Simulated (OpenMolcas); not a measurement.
# BNH6 (SMILES [BH3-][NH3+]): a chain of runs

We compute a series of 18 runs (HF/ANO-RCC-VDZP, CASSCF(4,4)/ANO-RCC-VDZP, CASPT2(4,4)/ANO-RCC-VDZP, RASSCF(4,8)/ANO-RCC-VDZP, SC-NEVPT2(4,4)/ANO-RCC-VDZP, MC-PDFT[ftPBE](4,4)/ANO-RCC-VDZP, MC-PDFT[tBLYP](4,4)/ANO-RCC-VDZP, MRCI(4,4)/ANO-RCC-VDZP, and more) of BH6N. 

The results are computed with OpenMolcas 26.06.

## 1. The system as given

BNH6: 8 atoms, total charge 0, spin state singlet. SMILES: `[BH3-][NH3+]`. The coordinates come from a PBE0-D4/def2-TZVP relaxation.

Bond lengths: B1–N2 1.639 Å, B1–H3 1.212 Å, B1–H4 1.212 Å, B1–H5 1.212 Å, N2–H6 1.015 Å, N2–H7 1.015 Å, N2–H8 1.015 Å. Some angles: B1–N2–H6 110.9°, B1–N2–H7 110.9°, B1–N2–H8 110.9°, N2–B1–H3 105.3°, N2–B1–H4 105.3°, N2–B1–H5 105.3°, H6–N2–H7 108.0°, H6–N2–H8 108.0°, H7–N2–H8 108.0°, H3–B1–H4 113.3°.

## 2. The energy at HF/ANO-RCC-VDZP (DKH2) (run 1)

step1.inp

```
* BH6N Hartree-Fock

&GATEWAY
  XBAS
  B.ANO-RCC-VDZP
  N.ANO-RCC-VDZP
  H.ANO-RCC-VDZP
  End of Basis
  ZMAT
  B1
  N2 1 1.638759
  H3 1 1.212228 2 105.26546
  H4 1 1.212215 3 113.3285 2 -114.50882
  H5 1 1.212161 4 113.33218 3 130.97902
  H6 2 1.01489 1 110.90891 5 59.9411
  H7 2 1.014951 6 107.99025 1 121.72399
  H8 2 1.014915 6 107.99934 7 116.54912
  End of ZMAT

&SEWARD
  Relativistic=R02E00

&SCF
  PrOrbitals=0
```

Command:

```bash
$ export MOLCAS_MEM=1860
$ pymolcas step1.inp > step1.log
```

Log (excerpt; [...] marks lines left out):

```text
--- Start Module: gateway ---
[...]
--- Stop Module: gateway /rc=_RC_ALL_IS_WELL_ ---
--- Start Module: seward ---
[...]
      Basis functions           58
--- Stop Module: seward /rc=_RC_ALL_IS_WELL_ ---
[...]
--- Start Module: scf ---
[...]
       Convergence after   9 Iterations
[...]
::    Total SCF energy                                -82.6841011862
[...]
      Total spin, S                                     0.0000000000
[...]
      Total electronic charge=   18.000000
      Total            charge=   -0.000000
[...]
      Dipole Moment (debye):
      Origin of the operator (angstrom)=    0.0000   -0.0000    0.9026
                   X= -1.0809E-05               Y=  2.5414E-04               Z=  5.4584E+00           Total=  5.4584E+00
      Quadrupole Moment (debye*angstrom):
[...]
--- Stop Module: scf /rc=_RC_ALL_IS_WELL_ ---
[...]
```

Wall time 11 s (1 thread of AMD EPYC 7R43 (Zen 3), shared host); peak memory 0.4 GiB.

## 3. A single-point energy at CASSCF(4,4)/ANO-RCC-VDZP (DKH2) (run 2)

step2.input

```
* BH6N CASSCF
&gateway
xbas
B.ANO-RCC-VDZP
N.ANO-RCC-VDZP
H.ANO-RCC-VDZP
End of Basis
zmat
B1
N2 1 1.638759
H3 1 1.212228 2 105.26546
H4 1 1.212215 3 113.3285 2 -114.50882
H5 1 1.212161 4 113.33218 3 130.97902
H6 2 1.01489 1 110.90891 5 59.9411
H7 2 1.014951 6 107.99025 1 121.72399
H8 2 1.014915 6 107.99934 7 116.54912
End of ZMAT
&seward
relativistic=R02E00
&rasscf
fileorb=$CurrDir/step1.ScfOrb
spin=1
nactel=4 0 0
inactive=7
ras2=4
orblisting=Few
orbappear=Compact
```

Command:

```bash
$ export MOLCAS_MEM=1860
$ pymolcas step2.input > step2.log
```

Log (excerpt; [...] marks lines left out):

```text
--- Start Module: gateway ---
[...]
--- Stop Module: gateway /rc=_RC_ALL_IS_WELL_ ---
--- Start Module: seward ---
[...]
      Basis functions           58
--- Stop Module: seward /rc=_RC_ALL_IS_WELL_ ---
[...]
--- Start Module: rasscf ---
[...]
      Number of active orbitals                  4
[...]
      Spin quantum number                      0.0
[...]
      Active orbitals                            4
[...]
      Number of CSFs                            20
[...]
      Number of root(s) required                 1
[...]
 ###    WARNING: Large orbital rotation.                                     ###
 ###############################################################################
      Molecular orbital  11 of symmetry 1 MO space 2  weight is    0.473240
[...]
 ###    WARNING: Large orbital rotation.                                     ###
 ###############################################################################
      Molecular orbital  10 of symmetry 1 MO space 2  weight is    0.499848
[...]
      Convergence after 19 iterations
[...]
      printout of CI-coefficients larger than  0.05 for root  1
      energy=     -82.711462
      conf/sym  1111     Coeff  Weight
             1  2200  -0.99147 0.98300
             6  2020   0.05728 0.00328
            10  udud  -0.08577 0.00736
            14  0202   0.05842 0.00341
      Natural orbitals and occupation numbers for root  1
      sym 1:   1.981743   1.984115   0.017988   0.016154
      ************************************************************************************************************************
      *                                                    Final results                                                     *
[...]
::    RASSCF root number  1 Total energy:    -82.71146247
[...]
      Total electronic charge=   18.000000
      Total            charge=   -0.000000
[...]
      Dipole Moment (debye):
      Origin of the operator (angstrom)=    0.0000   -0.0000    0.9026
                   X=  2.0892E-02               Y=  3.6431E-02               Z=  5.4277E+00           Total=  5.4279E+00
      Quadrupole Moment (debye*angstrom):
[...]
--- Stop Module: rasscf /rc=_RC_ALL_IS_WELL_ ---
[...]
```

It took 14 s on 1 thread of AMD EPYC 7R43 (Zen 3), shared host; peak memory 0.4 GiB.

Runs 3 to 12 aren't shown in full; the table further down has their settings and results.

## 4. A single-point energy at CASSCF(4,4)/ANO-RCC-VDZP (DKH2, population LoProp) (run 13)

step13.inp

```
>>> EXPORT MOLCAS_PRINT=2

&GATEWAY
  XBAS
  B.ANO-RCC-VDZP
  N.ANO-RCC-VDZP
  H.ANO-RCC-VDZP
  End of Basis
  ZMAT
  B1
  N2 1 1.638759
  H3 1 1.212228 2 105.26546
  H4 1 1.212215 3 113.3285 2 -114.50882
  H5 1 1.212161 4 113.33218 3 130.97902
  H6 2 1.01489 1 110.90891 5 59.9411
  H7 2 1.014951 6 107.99025 1 121.72399
  H8 2 1.014915 6 107.99934 7 116.54912
  End of ZMAT

&SEWARD
  Relativistic=R02E00

&RASSCF
  FileOrb=$CurrDir/step2.RasOrb
  Spin=1
  Nactel=4 0 0
  Inactive=7
  Ras2=4
  OrbListing=Few
  OrbAppear=Compact

&LOPROP
  NoField
```

Command:

```bash
$ export MOLCAS_MEM=1860
$ pymolcas step13.inp > step13.log
```

Log (excerpt; [...] marks lines left out):

```text
--- Start Module: gateway ---
[...]
--- Stop Module: gateway /rc=_RC_ALL_IS_WELL_ ---
[...]
      Basis functions           58
[...]
--- Start Module: rasscf ---
[...]
      Number of active orbitals                  4
[...]
      Spin quantum number                      0.0
[...]
      Active orbitals                            4
[...]
      Number of CSFs                            20
[...]
      Number of root(s) required                 1
[...]
      Convergence after  4 iterations
[...]
      printout of CI-coefficients larger than  0.05 for root  1
      energy=     -82.711462
      conf/sym  1111     Coeff  Weight
             1  2200  -0.99147 0.98300
             6  2020   0.05728 0.00328
            10  udud  -0.08577 0.00736
            14  0202   0.05842 0.00341
      Natural orbitals and occupation numbers for root  1
      sym 1:   1.981743   1.984114   0.017989   0.016154
      ************************************************************************************************************************
      *                                                    Final results                                                     *
[...]
::    RASSCF root number  1 Total energy:    -82.71146247
[...]
      Total electronic charge=   18.000000
      Total            charge=   -0.000000
[...]
      Dipole Moment (debye):
      Origin of the operator (angstrom)=    0.0000   -0.0000    0.9026
                   X=  2.0879E-02               Y=  3.6404E-02               Z=  5.4277E+00           Total=  5.4279E+00
      Quadrupole Moment (debye*angstrom):
[...]
--- Stop Module: rasscf /rc=_RC_ALL_IS_WELL_ ---
[...]
--- Start Module: loprop ---
[...]
--- Stop Module: loprop /rc=_RC_ALL_IS_WELL_ ---
[...]
```

Run time: 11 s. Hardware: 1 thread of AMD EPYC 7R43 (Zen 3), shared host; peak memory 0.4 GiB.

Runs 14 to 17 aren't shown in full; the table further down has their settings and results.

(Part 1 of 2 ends here.)
